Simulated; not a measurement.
dihydrogen (H2), singlet, at the geometry of the source list; MP2/def2-SVP.

Here is a job for the program.
Input:
```yaml
crystal:
  periodic: [false, false, false]
  atoms:
    - {symbol: H, position_ang: [0.00000000, 0.00000000, 0.36858300]}
    - {symbol: H, position_ang: [0.00000000, 0.00000000, -0.36858300]}
basis:
  gaussian:
    orbitals: def2-SVP
magnetization: {spin_polarized: false}
correlation: {method: mp2}
```

### Question
What does the program print? Leave out banner, timings and long lists.

### Answer

```
Functional definition: HF
104 factors; integrals over basis functions are off by at most 2.4e-4 eV
mean field evaluation 1: about -30.6457 eV, gradient 3.7e0 eV
mean field evaluation 2: about -30.6451 eV, gradient 3.7e0 eV
mean field evaluation 4: about -30.7178 eV, gradient 2.9e-2 eV
mean field evaluation 8: about -30.7178 eV, gradient 4.2e-7 eV
mean field -30.71781376 eV, -1.1288588345 hartree, gradient 4.2e-7 eV, S^2 0.000000; 0 other end points of the search recorded, 0 dependent functions left out
reference -30.71781376 eV, -1.1288588345 hartree; 1, 1 occupied and 9, 9 virtual orbitals, 104 factors
second order -0.71415083 eV of doubles, -0.00000000 eV of singles
Total energy: -31.43196459 eV, -1.1551033934 hartree
```
